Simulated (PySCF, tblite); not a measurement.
# N₂H₄: bond homolysis, part 2 of 3

tblite 0.8.0 and PySCF 2.14.0. Atoms count from 0.

### Step 10. Optimising the geometry at PBE0-D3(BJ)/def2-SVP

This step treats N₂H₃ radical, labelled `[NH]N` (the label fixes atoms and charge, not where charge and spin sit).

The job: settings as JSON, then the geometry in Å.

```
{"job": {"xc": "PBE0", "basis": "def2-SVP", "d3": "d3bj", "grid": 1, "kind": "geom"}, "charge": 0, "multiplicity": 2}
N      0.777251    -0.126707     0.119685
N     -0.397083     0.502877     0.040324
H      0.810377    -0.884556    -0.561627
H     -0.417351     1.361002     0.573794
H     -0.953610     0.491473    -0.810660
```

Log:

```text
step   0  E = -111.01753253  max force = 0.010214
step   1  E = -111.01298400  max force = 0.019356
step   2  E = -111.01617699  max force = 0.015978
step   3  E = -111.01757665  max force = 0.009515
step   4  E = -111.01792297  max force = 0.006742
step   5  E = -111.01821955  max force = 0.002332
step   6  E = -111.01828711  max force = 0.001306
step   7  E = -111.01830050  max force = 0.000244
optimisation converged
```

Wall time 3.9 s (1 thread of Arm Neoverse V2, shared host).

Along the way: (the energy doesn't fall at every step)

| step | energy from step 0 (eV) | largest force component (eV/Å) |
| --- | --- | --- |
| 0 | 0.0000 | 0.5252 |
| 1 | 0.1238 | 0.9953 |
| 2 | 0.0369 | 0.8216 |
| 3 | -0.0012 | 0.4893 |
| 4 | -0.0106 | 0.3467 |
| 5 | -0.0187 | 0.1199 |
| 6 | -0.0205 | 0.0672 |
| 7 | -0.0209 | 0.0125 |

Distances of close pairs at the start and the end, largest changes first:

| bond | before (Å) | after (Å) | change (Å) |
| --- | --- | --- | --- |
| N0–H2 | 1.020 | 1.027 | +0.008 |
| N1–H3 | 1.011 | 1.015 | +0.004 |
| N1–H4 | 1.017 | 1.020 | +0.003 |
| N0–N1 | 1.335 | 1.335 | +0.000 |

The end geometry stands in the next job.

| at the end point | value |
| --- | --- |
| point group (found at 0.08 Å tolerance) | C1 |
| rotational constants (GHz, main isotopes) | 203.9, 31.235, 27.497 |
| dipole moment (D) | 2.65 |
| ⟨S²⟩ | 0.753 |

### Step 11. Harmonic vibrations (N₂H₃ radical): PBE0-D3(BJ)/def2-SVP

The job: settings as JSON, then the geometry in Å.

```
{"job": {"xc": "PBE0", "basis": "def2-SVP", "d3": "d3bj", "grid": 2, "kind": "hessian"}, "charge": 0, "multiplicity": 2}
N      0.873604     0.527392    -0.274735
N     -0.308826     0.137527     0.206532
H      0.928679     0.137907    -1.223705
H     -0.580547     0.604844     1.065493
H     -1.091998    -0.064620    -0.414317
```

Log:

```text
coarse grid: 3984 points
cycle   1  E = -110.9870525625  dE =  9.564e-02  |g| = 2.047e-01  |ddm| = 1.541e+00
cycle   2  E = -110.9846881486  dE =  2.364e-03  |g| = 2.447e-01  |ddm| = 4.778e-01
cycle   3  E = -111.0109223477  dE = -2.623e-02  |g| = 3.938e-02  |ddm| = 2.600e-01
cycle   4  E = -111.0115791671  dE = -6.568e-04  |g| = 2.290e-02  |ddm| = 4.180e-02
cycle   5  E = -111.0118074911  dE = -2.283e-04  |g| = 5.832e-03  |ddm| = 1.889e-02
cycle   6  E = -111.0118365279  dE = -2.904e-05  |g| = 1.665e-03  |ddm| = 9.304e-03
cycle   7  E = -111.0118391846  dE = -2.657e-06  |g| = 4.112e-04  |ddm| = 3.080e-03
final grid: 38104 points
cycle   8  E = -111.0182931626  dE = -7.969e-06  |g| = 3.608e-03  |ddm| = 7.300e-03
cycle   9  E = -111.0182917048  dE =  1.458e-06  |g| = 4.117e-03  |ddm| = 6.194e-03
cycle  10  E = -111.0182989807  dE = -7.276e-06  |g| = 4.127e-04  |ddm| = 3.157e-03
cycle  11  E = -111.0182990527  dE = -7.196e-08  |g| = 1.101e-04  |ddm| = 4.181e-04
cycle  12  E = -111.0182990587  dE = -5.993e-09  |g| = 2.109e-05  |ddm| = 1.025e-04
cycle  13  E = -111.0182990594  dE = -7.186e-10  |g| = 6.373e-06  |ddm| = 5.920e-05
cycle  14  E = -111.0182990595  dE = -7.032e-11  |g| = 1.346e-06  |ddm| = 2.071e-05
converged SCF energy = -111.0182990595

mode    cm-1
  1     570.7
  2     716.2
  3    1140.1
  4    1324.9
  5    1477.9
  6    1644.7
  7    3456.9
  8    3502.7
  9    3655.9
ZPE 104.613  H(298)-E 115.376  G(298)-E 44.671 kJ/mol  S 237.14 J/(mol K)
```

Run time: 9.8 s. Hardware: 1 thread of Arm Neoverse V2, shared host; peak memory 0.66 GiB.

Zero-point energy 104.61 kJ/mol (xTB gave 98.20).

### Step 12. Single point (N₂H₃ radical): M06-2X/def2-TZVP

Geometry: PBE0-D3(BJ)/def2-SVP.

The job: settings as JSON, then the geometry in Å.

```
{"job": {"kind": "sp", "xc": "M06-2X", "basis": "def2-TZVP", "grid": 3}, "charge": 0, "multiplicity": 2}
N      0.873604     0.527392    -0.274735
N     -0.308826     0.137527     0.206532
H      0.928679     0.137907    -1.223705
H     -0.580547     0.604844     1.065493
H     -1.091998    -0.064620    -0.414317
```

Log:

```text
coarse grid: 17656 points
cycle   1  E = -111.1979784329  dE =  1.082e-01  |g| = 1.965e-01  |ddm| = 1.123e+00
cycle   2  E = -111.2056335409  dE = -7.655e-03  |g| = 1.917e-01  |ddm| = 3.310e-01
cycle   3  E = -111.2198385227  dE = -1.420e-02  |g| = 3.829e-02  |ddm| = 1.374e-01
cycle   4  E = -111.2206068177  dE = -7.683e-04  |g| = 1.219e-02  |ddm| = 2.725e-02
cycle   5  E = -111.2207366173  dE = -1.298e-04  |g| = 5.714e-03  |ddm| = 1.423e-02
cycle   6  E = -111.2207748654  dE = -3.825e-05  |g| = 2.663e-03  |ddm| = 8.875e-03
cycle   7  E = -111.2207850088  dE = -1.014e-05  |g| = 8.799e-04  |ddm| = 5.074e-03
cycle   8  E = -111.2207860650  dE = -1.056e-06  |g| = 1.918e-04  |ddm| = 1.878e-03
final grid: 57232 points
cycle   9  E = -111.2209400833  dE = -2.049e-06  |g| = 7.366e-04  |ddm| = 3.304e-03
cycle  10  E = -111.2209401104  dE = -2.713e-08  |g| = 7.855e-04  |ddm| = 8.793e-04
cycle  11  E = -111.2209403502  dE = -2.397e-07  |g| = 1.268e-04  |ddm| = 3.812e-04
cycle  12  E = -111.2209403635  dE = -1.334e-08  |g| = 6.626e-05  |ddm| = 1.628e-04
cycle  13  E = -111.2209403673  dE = -3.771e-09  |g| = 2.378e-05  |ddm| = 7.843e-05
converged SCF energy = -111.2209403673
```

Wall time 3.2 s (1 thread of Arm Neoverse V2, shared host).

### Step 13. Bond homolysis: M06-2X/def2-TZVP

This step combines the energies above: geometries from PBE0-D3(BJ)/def2-SVP, zero-point and thermal terms from PBE0-D3(BJ)/def2-SVP.

The job: settings as JSON, then the geometry in Å.

```
{"job": {"kind": "bd", "cap": 8, "geom": {"xc": "PBE0", "basis": "def2-SVP", "d3": "d3bj", "grid": 1}, "hess": 1, "level": {"xc": "M06-2X", "basis": "def2-TZVP", "grid": 3}}, "charge": 0, "multiplicity": 1}
N      0.541370    -0.427655     0.247175
N     -0.539531     0.462981     0.177760
H      0.203706    -1.334289     0.560684
H      1.010997    -0.568330    -0.648480
H     -0.202234     1.407059     0.348773
H     -1.008263     0.464329    -0.729341
```

Output (the driver's rows laid out field by field):

```text
homolysis bond by bond, M06-2X/def2-TZVP // PBE0-D3(BJ)/def2-SVP

row 1
  atoms                   0 1
  elements                N N
  length                  1.4023
  fragments               formula H2N, charge 0, multiplicity 2, smiles [NH2], kept yes, pieces 1, point_group C2v, largest_spin N 1.066; formula H2N, charge 0, multiplicity 2, smiles [NH2], kept yes, pieces 1, point_group C2v, largest_spin N 1.066
  electronic              318.99
  zero_kelvin             278.5
  enthalpy                287.37
  free_energy             239.67

row 2
  atoms                   0 2
  elements                N H
  length                  1.017
  fragments               formula H3N2, charge 0, multiplicity 2, smiles [NH]N, kept yes, pieces 1, point_group C1, largest_spin N 0.749; formula H, charge 0, multiplicity 2, smiles [H], kept yes, pieces 1
  electronic              368.18
  zero_kelvin             331.92
  enthalpy                337.89
  free_energy             301.5
```

Wall time 33 s (1 thread of Arm Neoverse V2, shared host).

Some single points behind these values are not shown above.

Dissociation energies (kJ/mol, gas phase, 298 K for the thermal columns):

| bond | fragments | electronic | enthalpy | free energy |
| --- | --- | --- | --- | --- |
| N0–N1 | [NH2] + [NH2] | 319.0 | 287.4 | 239.7 |
| N0–H2 | [NH]N + [H] | 368.2 | 337.9 | 301.5 |

### Step 14. Single point (N₂H₄): wavefunction

Geometry: PBE0-D3(BJ)/def2-SVP.

The job: settings as JSON, then the geometry in Å.

```
{"job": {"kind": "sp", "xc": "CCSD(T)", "basis": "ma-def2-TZVP", "grid": 2}, "charge": 0, "multiplicity": 1}
N      0.541370    -0.427655     0.247175
N     -0.539531     0.462981     0.177760
H      0.203706    -1.334289     0.560684
H      1.010997    -0.568330    -0.648480
H     -0.202234     1.407059     0.348773
H     -1.008263     0.464329    -0.729341
```

With the program's defaults for keys left out, this is: wavefunction single point, frozen core, gas phase.

Log:

```text
final grid: 43472 points
cycle   1  E = -111.2045108833  dE =  6.671e-02  |g| = 2.931e-01  |ddm| = 1.598e+00
cycle   2  E = -111.2251674430  dE = -2.066e-02  |g| = 6.450e-02  |ddm| = 4.271e-01
cycle   3  E = -111.2262928510  dE = -1.125e-03  |g| = 1.757e-02  |ddm| = 6.454e-02
cycle   4  E = -111.2264365430  dE = -1.437e-04  |g| = 6.383e-03  |ddm| = 2.624e-02
cycle   5  E = -111.2264534814  dE = -1.694e-05  |g| = 2.134e-03  |ddm| = 7.941e-03
cycle   6  E = -111.2264568574  dE = -3.376e-06  |g| = 6.324e-04  |ddm| = 7.263e-03
cycle   7  E = -111.2264572643  dE = -4.070e-07  |g| = 1.105e-04  |ddm| = 2.503e-03
cycle   8  E = -111.2264572748  dE = -1.044e-08  |g| = 1.771e-05  |ddm| = 4.099e-04
cycle   9  E = -111.2264572750  dE = -2.418e-10  |g| = 2.862e-06  |ddm| = 2.038e-04
converged SCF energy = -111.2264572750
E(HF, exact integrals) = -111.2264809286
E(MP2) = -111.6538990505
E(CCSD) = -111.6731713702
E(CCSD(T)) = -111.6885875648
T1 diagnostic = 0.0087
```

Run time: 14 s. Hardware: 1 thread of Arm Neoverse V2, shared host; peak memory 0.65 GiB.

### Step 15. Single point (NH2 radical): wavefunction

Geometry: PBE0-D3(BJ)/def2-SVP.

The job: settings as JSON, then the geometry in Å.

```
{"job": {"kind": "sp", "xc": "CCSD(T)", "basis": "ma-def2-TZVP", "grid": 2}, "charge": 0, "multiplicity": 2}
N      0.556013    -0.402643     0.256227
H      0.203147    -1.339457     0.515348
H      1.022232    -0.602658    -0.644833
```

Method: wavefunction single point, frozen core, gas phase.

Log:

```text
final grid: 21736 points
cycle   1  E = -55.5661975139  dE = -3.254e-01  |g| = 1.843e-01  |ddm| = 7.140e-01
cycle   2  E = -55.5841647571  dE = -1.797e-02  |g| = 5.610e-02  |ddm| = 1.031e-01
cycle   3  E = -55.5858682134  dE = -1.703e-03  |g| = 2.153e-02  |ddm| = 3.712e-02
cycle   4  E = -55.5863158533  dE = -4.476e-04  |g| = 9.543e-03  |ddm| = 1.940e-02
cycle   5  E = -55.5864379922  dE = -1.221e-04  |g| = 4.288e-03  |ddm| = 1.161e-02
cycle   6  E = -55.5864740952  dE = -3.610e-05  |g| = 1.543e-03  |ddm| = 8.339e-03
cycle   7  E = -55.5864799535  dE = -5.858e-06  |g| = 5.134e-04  |ddm| = 4.145e-03
cycle   8  E = -55.5864806170  dE = -6.635e-07  |g| = 1.047e-04  |ddm| = 1.724e-03
cycle   9  E = -55.5864806357  dE = -1.869e-08  |g| = 2.673e-05  |ddm| = 2.018e-04
cycle  10  E = -55.5864806369  dE = -1.224e-09  |g| = 5.579e-06  |ddm| = 5.304e-05
converged SCF energy = -55.5864806369
E(HF, exact integrals) = -55.5864820935
E(MP2) = -55.7651533260
E(CCSD) = -55.7833869396
E(CCSD(T)) = -55.7886866495
T1 diagnostic = 0.0133
```

It took 1.9 s on 1 thread of Arm Neoverse V2, shared host.

### Step 16. Single point (N2H3 radical): wavefunction

Geometry: PBE0-D3(BJ)/def2-SVP.

The job: settings as JSON, then the geometry in Å.

```
{"job": {"kind": "sp", "xc": "CCSD(T)", "basis": "ma-def2-TZVP", "grid": 2}, "charge": 0, "multiplicity": 2}
N      0.873604     0.527392    -0.274735
N     -0.308826     0.137527     0.206532
H      0.928679     0.137907    -1.223705
H     -0.580547     0.604844     1.065493
H     -1.091998    -0.064620    -0.414317
```

With the program's defaults for keys left out, this is: wavefunction single point, frozen core, gas phase.

Log:

```text
final grid: 38104 points
cycle   1  E = -110.5732669144  dE =  5.789e-02  |g| = 2.640e-01  |ddm| = 1.140e+00
cycle   2  E = -110.6095478714  dE = -3.628e-02  |g| = 1.429e-01  |ddm| = 2.853e-01
cycle   3  E = -110.6185448660  dE = -8.997e-03  |g| = 4.578e-02  |ddm| = 8.956e-02
cycle   4  E = -110.6215719268  dE = -3.027e-03  |g| = 2.508e-02  |ddm| = 6.024e-02
cycle   5  E = -110.6229222929  dE = -1.350e-03  |g| = 1.402e-02  |ddm| = 4.539e-02
cycle   6  E = -110.6235276574  dE = -6.054e-04  |g| = 7.654e-03  |ddm| = 3.347e-02
cycle   7  E = -110.6236858041  dE = -1.581e-04  |g| = 3.366e-03  |ddm| = 1.919e-02
cycle   8  E = -110.6237184538  dE = -3.265e-05  |g| = 1.408e-03  |ddm| = 1.008e-02
cycle   9  E = -110.6237237475  dE = -5.294e-06  |g| = 5.820e-04  |ddm| = 4.102e-03
cycle  10  E = -110.6237246313  dE = -8.838e-07  |g| = 2.648e-04  |ddm| = 1.602e-03
cycle  11  E = -110.6237248469  dE = -2.157e-07  |g| = 1.155e-04  |ddm| = 8.840e-04
cycle  12  E = -110.6237248974  dE = -5.045e-08  |g| = 5.689e-05  |ddm| = 3.491e-04
cycle  13  E = -110.6237249094  dE = -1.197e-08  |g| = 3.143e-05  |ddm| = 1.707e-04
cycle  14  E = -110.6237249125  dE = -3.150e-09  |g| = 1.676e-05  |ddm| = 9.539e-05
converged SCF energy = -110.6237249125
E(HF, exact integrals) = -110.6237547220
E(MP2) = -111.0149389391
E(CCSD) = -111.0369697277
E(CCSD(T)) = -111.0522118893
T1 diagnostic = 0.0305
```

Wall time 56 s (1 thread of Arm Neoverse V2, shared host); peak memory 2.6 GiB.

### Step 17. Bond homolysis: CCSD(T)/ma-def2-TZVP

This step combines the energies above: geometries from PBE0-D3(BJ)/def2-SVP, zero-point and thermal terms from PBE0-D3(BJ)/def2-SVP.

The job: settings as JSON, then the geometry in Å.

```
{"job": {"kind": "bd", "cap": 8, "geom": {"xc": "PBE0", "basis": "def2-SVP", "d3": "d3bj", "grid": 1}, "hess": 1, "level": {"xc": "CCSD(T)", "basis": "ma-def2-TZVP"}}, "charge": 0, "multiplicity": 1}
N      0.541370    -0.427655     0.247175
N     -0.539531     0.462981     0.177760
H      0.203706    -1.334289     0.560684
H      1.010997    -0.568330    -0.648480
H     -0.202234     1.407059     0.348773
H     -1.008263     0.464329    -0.729341
```

Output (the driver's rows laid out field by field):

```text
homolysis bond by bond, CCSD(T)/ma-def2-TZVP // PBE0-D3(BJ)/def2-SVP

row 1
  atoms                   0 1
  elements                N N
  length                  1.4023
  fragments               formula H2N, charge 0, multiplicity 2, smiles [NH2], kept yes, pieces 1, point_group C2v, largest_spin N 1.095; formula H2N, charge 0, multiplicity 2, smiles [NH2], kept yes, pieces 1, point_group C2v, largest_spin N 1.095
  electronic              291.99
  zero_kelvin             251.51
  enthalpy                260.37
  free_energy             212.67

row 2
  atoms                   0 2
  elements                N H
  length                  1.017
  fragments               formula H3N2, charge 0, multiplicity 2, smiles [NH]N, kept yes, pieces 1, point_group C1, largest_spin N 0.879; formula H, charge 0, multiplicity 2, smiles [H], kept yes, pieces 1
  electronic              358.55
  zero_kelvin             322.29
  enthalpy                328.26
  free_energy             291.87
```

It took 72 s on 1 thread of Arm Neoverse V2, shared host.

Some single points behind these values are not shown above.

Dissociation energies (kJ/mol, gas phase, 298 K for the thermal columns):

| bond | fragments | electronic | enthalpy | free energy |
| --- | --- | --- | --- | --- |
| N0–N1 | [NH2] + [NH2] | 292.0 | 260.4 | 212.7 |
| N0–H2 | [NH]N + [H] | 358.6 | 328.3 | 291.9 |

(Part 2 of 3 ends here.)
